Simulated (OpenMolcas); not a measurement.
# C2H5O− (SMILES [CH2-]OC): levels of theory compared

Wanted: a comparison of 6 runs (HF/6-31G*, B3LYP/6-31G*, PBE0/def2-SVP, PBE0/6-311+G**, B3LYP/def2-SVPD, CISD/6-311G) of C2H5O−. 

The results are computed with OpenMolcas 26.06.

3 further runs of the same task are left out: 3 set aside as unsound or not needed.

## Step 1: The system as given

C2H5O− has 8 atoms, charge -1, and is taken as a singlet. As SMILES, `[CH2-]OC`. The shape is that of a GFN2-xTB optimisation. This is one conformer, not always the lowest.

Bond lengths: C1–O2 1.534 Å, O2–C3 1.369 Å, C1–H4 1.136 Å, C1–H5 1.136 Å, C3–H6 1.109 Å, C3–H7 1.105 Å, C3–H8 1.110 Å. Angles: C1–O2–C3 109.9°, O2–C1–H4 101.9°, O2–C1–H5 101.9°, O2–C3–H6 112.8°, O2–C3–H7 108.7°, O2–C3–H8 112.9°, H4–C1–H5 102.4°, H6–C3–H7 107.8°, H6–C3–H8 106.5°, H7–C3–H8 107.8°.

## Step 2: Energy and forces at HF/6-31G(d) (spherical functions) (run 1)

job.input

```
* C2H5O Hartree-Fock
&GATEWAY
BasLib
$CurrDir
Coord
8
angstrom
C       -1.059290       0.709970      -0.412560
O        0.250020      -0.051170      -0.658390
C        0.738580      -0.533880       0.525560
H       -1.761400       0.212530      -1.154410
H       -0.846530       1.708590      -0.911070
H        0.949500       0.267150       1.262520
H        1.684770      -1.069560       0.327350
H        0.044350      -1.243620       1.021010
Basis
6-31Gs
Group
NoSym
&SEWARD
&SCF
Charge
-1
Thresholds
1e-10 1e-07 1e-07 1e-05
PrOrbitals
1
&ALASKA
```

The basis set 6-31G* is read from a file made from the Basis Set Exchange's data (not shown).

The run is started by

```console
$ export MOLCAS_MEM=1860
$ pymolcas job.input > job.log
```

What it wrote:

```text
--- Start Module: gateway ---
[...]
--- Stop Module: gateway /rc=_RC_ALL_IS_WELL_ ---
[...]
      Basis functions           52
[...]
--- Start Module: scf ---
[...]
       Convergence after  16 Iterations
[...]
::    Total SCF energy                               -153.3507840709
[...]
      Total spin, S                                     0.0000000000
[...]
      Total electronic charge=   26.000000
      Total            charge=   -1.000000
[...]
      Dipole Moment (debye):
      Origin of the operator (angstrom)=    0.0049    0.0260   -0.1915
                   X=  3.0757E+00               Y= -1.9886E+00               Z=  7.7881E-01           Total=  3.7445E+00
      Center of Charge (angstrom)
[...]
--- Stop Module: scf /rc=_RC_ALL_IS_WELL_ ---
--- Start Module: alaska ---
[...]
 *              Molecular gradients               *
 **************************************************
  Irreducible representation: a
 ------------------------------------------------------------------------------------------
                              X                       Y                       Z
 ------------------------------------------------------------------------------------------
  C1               -1.45246228078921E-03   -8.53229936507827E-04    1.12688968464787E-02
  O2                8.99596041216810E-03   -4.73041173447362E-03   -5.69600151813709E-03
  C3                2.84139877024225E-03   -1.32319309656737E-03   -2.92005424982200E-04
  H4               -1.06263651403080E-02   -6.43438202601554E-03   -7.20281316232385E-03
  H5                1.66901294430714E-03    1.37227679141798E-02   -3.89786852216689E-03
  H6                1.48431875503641E-03    7.22402594846994E-03    5.03784305697996E-03
  H7                3.48455145431670E-03   -1.69070089809265E-03   -2.33352189318360E-03
  H8               -6.39641491496712E-03   -5.91487617101794E-03    3.11547061734552E-03
[...]
--- Stop Module: alaska /rc=_RC_ALL_IS_WELL_ ---
[...]
```

Wall time 1.8 s (1 thread of AMD EPYC 9R45 (Zen 5), shared host); peak memory 0.38 GiB.

## Step 3: Energy and forces at B3LYP/6-31G(d) (Cartesian functions) (run 2)

test.inp

```
&GATEWAY
 BasLib
 $CurrDir
 Coord
 8
 bohr
 C     -2.00176799     1.34164886    -0.77962541
 O      0.47246933    -0.09669729    -1.24417678
 C      1.39571392    -1.00888698     0.99316446
 H     -3.32856360     0.40162349    -2.18151874
 H     -1.59970986     3.22876716    -1.72167278
 H      1.79429496     0.50484033     2.38581703
 H      3.18375388    -2.02117547     0.61860185
 H      0.08380935    -2.35010120     1.92942927
 Basis
 6-31Gs
 Group
 NoSym

&SEWARD
 GridInput
 Grid=UltraFine
 End of Grid

&SCF
 Charge
 -1
 KSDFT
 B3LYP
 Thresholds
 1e-10 1e-07 1e-07 1e-05
 PrOrbitals
 1 1

&ALASKA
```

The basis set 6-31G* is read from a file made from the Basis Set Exchange's data (not shown).

The run is started by

```console
$ export MOLCAS_MEM=1860
$ pymolcas test.inp > test.log
```

What it wrote:

```text
--- Start Module: gateway ---
[...]
--- Stop Module: gateway /rc=_RC_ALL_IS_WELL_ ---
[...]
      Basis functions           55
[...]
--- Start Module: scf ---
[...]
       Convergence after  16 Iterations
[...]
::    Total KS-DFT energy                            -154.3191451352
[...]
      Total spin, S                                     0.0000000000
[...]
      Total electronic charge=   26.000000
      Total            charge=   -1.000000
[...]
      Dipole Moment (debye):
      Origin of the operator (angstrom)=    0.0049    0.0260   -0.1915
                   X=  3.0125E+00               Y= -1.8902E+00               Z=  3.9563E-01           Total=  3.5784E+00
      Center of Charge (angstrom)
[...]
--- Stop Module: scf /rc=_RC_ALL_IS_WELL_ ---
[...]
--- Start Module: alaska ---
[...]
 *              Molecular gradients               *
 **************************************************
  Irreducible representation: a
 ------------------------------------------------------------------------------------------
                              X                       Y                       Z
 ------------------------------------------------------------------------------------------
  C1                9.38271775445365E-04   -2.68294692255644E-04   -1.47293391750747E-03
  O2                5.56775118322372E-03   -5.55337746736981E-03    1.26825891949292E-02
  C3                2.45311748845323E-03   -8.18360576884558E-04   -2.19724862771642E-03
  H4               -5.75390319220781E-03   -3.56628473494425E-03   -1.56249161303035E-03
  H5                6.39967362640596E-04    6.92397118363175E-03    1.83470611628489E-04
  H6                4.84394692021883E-05    2.42546200658333E-04   -4.07028041359614E-03
  H7               -4.09307235825063E-03    2.44334791573420E-03    3.28091182614218E-04
  H8                1.99428271477675E-04    5.96452171414574E-04   -3.89119641730207E-03
[...]
--- Stop Module: alaska /rc=_RC_ALL_IS_WELL_ ---
[...]
```

Wall time 11 s (1 thread of AMD EPYC 9R45 (Zen 5), shared host); peak memory 0.39 GiB.

Runs 3 to 4 aren't shown in full; the table further down has their settings and results.

## Step 4: Energy and forces at B3LYP/def2-SVPD (run 5)

mol.inp

```
* C2H5O Kohn-Sham DFT

&GATEWAY
 BasLib=$CurrDir
 BasisSet
 C.def2-SVPD....
 C1 -1.059290 0.709970 -0.412560 angstrom
 C3 0.738580 -0.533880 0.525560 angstrom
 End of Basis
 BasisSet
 O.def2-SVPD....
 O2 0.250020 -0.051170 -0.658390 angstrom
 End of Basis
 BasisSet
 H.def2-SVPD....
 H4 -1.761400 0.212530 -1.154410 angstrom
 H5 -0.846530 1.708590 -0.911070 angstrom
 H6 0.949500 0.267150 1.262520 angstrom
 H7 1.684770 -1.069560 0.327350 angstrom
 H8 0.044350 -1.243620 1.021010 angstrom
 End of Basis

&SEWARD
 GridInput
 Grid=UltraFine
 End of Grid

&SCF
 Charge=-1
 KSDFT=B3LYP
 Thresholds=1e-10 1e-07 1e-07 1e-05
 PrOrbitals=1 2

&ALASKA
```

The basis set def2-SVPD is read from a file made from the Basis Set Exchange's data (not shown).

The run is started by

```console
$ export MOLCAS_MEM=1860
$ pymolcas mol.inp > mol.log
```

What it wrote:

```text
--- Start Module: gateway ---
[...]
--- Stop Module: gateway /rc=_RC_ALL_IS_WELL_ ---
[...]
      Basis functions          103
[...]
--- Start Module: scf ---
[...]
       Convergence after  18 Iterations
[...]
::    Total KS-DFT energy                            -154.2510732776
[...]
      Total spin, S                                     0.0000000000
[...]
      Total electronic charge=   26.000000
      Total            charge=   -1.000000
[...]
      Dipole Moment (debye):
      Origin of the operator (angstrom)=    0.0049    0.0260   -0.1915
                   X=  3.2033E+00               Y= -1.9668E+00               Z=  1.5729E-01           Total=  3.7622E+00
      Center of Charge (angstrom)
[...]
--- Stop Module: scf /rc=_RC_ALL_IS_WELL_ ---
[...]
--- Start Module: alaska ---
[...]
 *              Molecular gradients               *
 **************************************************
  Irreducible representation: a
 ------------------------------------------------------------------------------------------
                              X                       Y                       Z
 ------------------------------------------------------------------------------------------
  C1               -4.94985746133825E-03    4.25970803926035E-04    1.65887884053220E-02
  C3               -5.78817739399540E-03    4.83793436037994E-03   -6.12517951905645E-03
  O2                1.44631368882826E-02   -9.61399579956052E-03    4.28827479630556E-03
  H4               -4.84350898432240E-03   -4.98537149382172E-03   -6.65102647542648E-03
  H5                3.02454051451956E-03    7.93340149314758E-03   -4.52582481121411E-03
  H6                2.79667074404744E-04   -2.12844971882964E-03   -2.55849938772723E-03
  H7               -4.35183811338780E-03    2.49352103629974E-03    8.56935205791554E-04
  H8                2.16603747587207E-03    1.03698931846274E-03   -1.87346821393275E-03
[...]
--- Stop Module: alaska /rc=_RC_ALL_IS_WELL_ ---
[...]
```

Run time: 31 s. Hardware: 1 thread of AMD EPYC 9R45 (Zen 5), shared host; peak memory 0.58 GiB.

## Step 5: A single-point energy at CISD/6-311G (run 6)

calc.input

```
&GATEWAY
BasLib
$CurrDir
Coord
8
angstrom
C       -1.059290       0.709970      -0.412560
O        0.250020      -0.051170      -0.658390
C        0.738580      -0.533880       0.525560
H       -1.761400       0.212530      -1.154410
H       -0.846530       1.708590      -0.911070
H        0.949500       0.267150       1.262520
H        1.684770      -1.069560       0.327350
H        0.044350      -1.243620       1.021010
Basis
6-311G
Group
NoSym
&SEWARD
&SCF
Charge
-1
PrOrbitals
1
&MOTRA
Frozen
3
&GUGA
Electrons
20
Spin
1
Inactive
10
Active
0
CIAll
1
&CPF
SDCI
```

The basis set 6-311G is read from a file made from the Basis Set Exchange's data (not shown).

The run is started by

```console
$ export MOLCAS_MEM=1860
$ pymolcas calc.input > calc.log
```

What it wrote:

```text
--- Start Module: gateway ---
[...]
--- Stop Module: gateway /rc=_RC_ALL_IS_WELL_ ---
[...]
      Basis functions           54
[...]
       Convergence after  16 Iterations
[...]
::    Total SCF energy                               -153.3358285914
[...]
      Total spin, S                                     0.0000000000
[...]
      *** WARNING: Default frozen orbitals is overwritten by user input.
      *** Default values:   3
[...]
--- Start Module: guga ---
[...]
--- Stop Module: guga /rc=_RC_ALL_IS_WELL_ ---
--- Start Module: cpf ---
[...]
      Active orbitals                            0       0
[...]
      Spin quantum number                      0.0
[...]
     FINAL CI ENERGY          -153.65989165
     FINAL CORRELATION ENERGY   -0.32406306  REFERENCE ENERGY    -153.33582859
[...]
     REL. CI ENERGY           -153.65989165
[...]
      Total electronic charge=   26.000000
      Total            charge=   -1.000000
[...]
      Dipole Moment (debye):
      Origin of the operator (angstrom)=    0.0049    0.0260   -0.1915
                   X=  3.1383E+00               Y= -1.9904E+00               Z=  5.6182E-01           Total=  3.7585E+00
      Quadrupole Moment (debye*angstrom):
[...]
--- Stop Module: cpf /rc=_RC_ALL_IS_WELL_ ---
[...]
```

Wall time 2.6 s (1 thread of AMD EPYC 9R45 (Zen 5), shared host); peak memory 0.39 GiB.

## Step 6: All runs side by side

```csv
run,level,Cartesian functions,integration grid,energy (Eh),HOMO energy (eV),LUMO energy (eV),HOMO–LUMO gap (eV),wall time
1,HF/6-31G* (spherical functions),no,–,-153.350784,-0.85,12.01,12.86,1.8 s
2,B3LYP/6-31G* (Cartesian functions),yes,UltraFine,-154.319145,2.83,8.23,5.40,11 s
3,PBE0/def2-SVP,no,UltraFine,-154.030323,2.13,7.12,4.98,14 s
4,PBE0/6-311+G**,no,UltraFine,-154.211549,1.07,4.17,3.09,24 s
5,B3LYP/def2-SVPD,no,UltraFine,-154.251073,1.40,4.71,3.31,31 s
6,CISD/6-311G,no,–,-153.659892,-1.21,9.06,10.27,2.6 s
```

## Step 7: What came out

| quantity | value |
| --- | --- |
| run 6: total energy | -153.65989 Eh |
| run 6: HOMO energy (Hartree–Fock orbitals) | -1.21 eV |
| run 6: LUMO energy (Hartree–Fock orbitals) | 9.06 eV |
| run 6: HOMO–LUMO gap (to an unbound level, set by the basis) | 10.27 eV |
| run 6: correlation energy (3 core orbitals frozen) | -324.1 mEh |

Over runs 1, 2, 3, 4, 5 the HOMO–LUMO gap runs from 3.09 eV (PBE0/6-311+G**) to 12.86 eV (HF/6-31G*). The two ends differ in method and basis. The empty levels of an anion lie above zero and hang on the basis. Totals of different functionals can't be ranked against each other. In runs 2, 3, 4, 5 the HOMO lies above zero, so the outermost electron may be held by the basis alone. All runs together took 86 s, the longest 31 s.
